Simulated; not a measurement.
Geometry (Å), basis aug-cc-pV(D+d)Z:
```xyz
5

Si     0.04391    -0.06770    -0.01869
H     -0.15717     1.17846    -0.86390
H     -0.74567     0.21360     1.24826
H      1.45767     0.44464     0.60926
H     -1.16951    -0.88894    -0.73193
```

Output of a run of the program:

```
WARN dft: RAYON_NUM_THREADS=1 ignored (pool sized by the plan → 1); use --threads N
Functional definition: HF
integrals: 0.07 GiB planned
680 factors; integrals over basis functions are off by at most 6.8e-4 eV
mean field: 0.13 GiB planned
mean field evaluation 1: about -7922.0328 eV, gradient 8.6e0 eV
mean field evaluation 2: about -7922.0330 eV, gradient 8.6e0 eV
mean field evaluation 4: about -7923.0551 eV, gradient 1.3e0 eV
mean field evaluation 8: about -7923.1442 eV, gradient 6.8e-2 eV
mean field evaluation 16: about -7923.1097 eV, gradient 5.9e-1 eV
mean field evaluation 32: about -7922.8470 eV, gradient 1.1e0 eV
mean field evaluation 64: about -7921.7243 eV, gradient 6.1e-4 eV
mean field evaluation 96: about -7920.7819 eV, gradient 1.2e-2 eV
mean field evaluation 128: about -7921.7238 eV, gradient 8.1e-2 eV
mean field evaluation 160: about -7920.8111 eV, gradient 4.0e-1 eV
mean field -7923.14423298 eV, -291.1701800619 hartree, gradient 1.5e-6 eV, S^2 0.767796; 6 other end points of the search recorded, 0 dependent functions left out
determinant -7923.14423298 eV, -291.1701800619 hartree, with singles and doubles -7927.92214323 eV, -291.3457650249 hartree
determinant -7922.32928580 eV, -291.1402313054 hartree, with singles and doubles -7926.99879592 eV, -291.3118326373 hartree
determinant -7921.72426479 eV, -291.1179971933 hartree, with singles and doubles -7926.35400225 eV, -291.2881369069 hartree
determinant -7921.53963390 eV, -291.1112121333 hartree, with singles and doubles -7926.17201332 eV, -291.2814489370 hartree
determinant -7920.78190748 eV, -291.0833662010 hartree, with singles and doubles -7925.46517606 eV, -291.2554731469 hartree
5 core orbitals not correlated
reference -7923.14423298 eV, -291.1701800619 hartree; 5, 4 occupied and 58, 59 virtual orbitals, 680 factors
densities: 0.35 GiB planned
second order -3.79061517 eV of doubles, -0.00000000 eV of singles
coupled cluster: 0.25 GiB planned
cycle   1  -4.73973052 eV  change   -1.8e-1 eV  update   2.3e-2
cycle   2  -4.74550775 eV  change   -5.8e-3 eV  update   7.5e-3
cycle   3  -4.74907662 eV  change   -3.6e-3 eV  update   3.8e-3
cycle   4  -4.75068870 eV  change   -1.6e-3 eV  update   1.9e-3
cycle   5  -4.75076375 eV  change   -7.5e-5 eV  update   1.1e-3
cycle   6  -4.75086808 eV  change   -1.0e-4 eV  update   6.3e-4
cycle   7  -4.75093200 eV  change   -6.4e-5 eV  update   3.8e-4
cycle   8  -4.75091115 eV  change    2.1e-5 eV  update   2.3e-4
cycle   9  -4.75090119 eV  change    1.0e-5 eV  update   1.3e-4
cycle  10  -4.75091642 eV  change   -1.5e-5 eV  update   4.8e-5
cycle  11  -4.75092968 eV  change   -1.3e-5 eV  update   1.8e-5
cycle  12  -4.75093048 eV  change   -7.9e-7 eV  update   6.8e-6
cycle  13  -4.75092901 eV  change    1.5e-6 eV  update   2.4e-6
cycle  14  -4.75092872 eV  change    2.9e-7 eV  update   8.6e-7
perturbative correction -0.12951632 eV, -0.0047596370 hartree
the calculation of the forces begins
Total energy: -7928.02467802 eV, -291.3495331090 hartree
Atom 0 at     0.043906    -0.067697    -0.018692 Å, force    -0.170022     0.262152     0.072382 eV/Å
Atom 1 at    -0.157169     1.178459    -0.863901 Å, force     0.010795     0.052018    -0.072870 eV/Å
Atom 2 at    -0.745668     0.213601     1.248258 Å, force    -0.032370    -0.018753     0.082055 eV/Å
Atom 3 at     1.457670     0.444637     0.609257 Å, force     0.024260    -0.184022    -0.077304 eV/Å
Atom 4 at    -1.169511    -0.888941    -0.731932 Å, force     0.167337    -0.111395    -0.004263 eV/Å
Dipole moment:     0.018459    -0.028461    -0.007858 e Å
```

**Question.** Write an input that produces this run.

**Answer.** Several could match; the one computed here: 
```yaml
crystal:
  periodic: [false, false, false]
  atoms:
    - {symbol: Si, position_ang: [0.04390558, -0.06769682, -0.01869154]}
    - {symbol: H, position_ang: [-0.15716933, 1.17845905, -0.86390070]}
    - {symbol: H, position_ang: [-0.74566751, 0.21360056, 1.24825763]}
    - {symbol: H, position_ang: [1.45766956, 0.44463684, 0.60925713]}
    - {symbol: H, position_ang: [-1.16951085, -0.88894093, -0.73193245]}
basis:
  gaussian:
    orbitals: aug-cc-pV_D+d_Z.json
total_charge: -1
magnetization: {spin_polarized: true, initial_magnetization: 1}
correlation: {method: ccsd_t, electrons: outside_noble_gas}
output: {forces: true}
``` A basis named .json is the Basis Set Exchange file of that set.

Keys are those of the program.
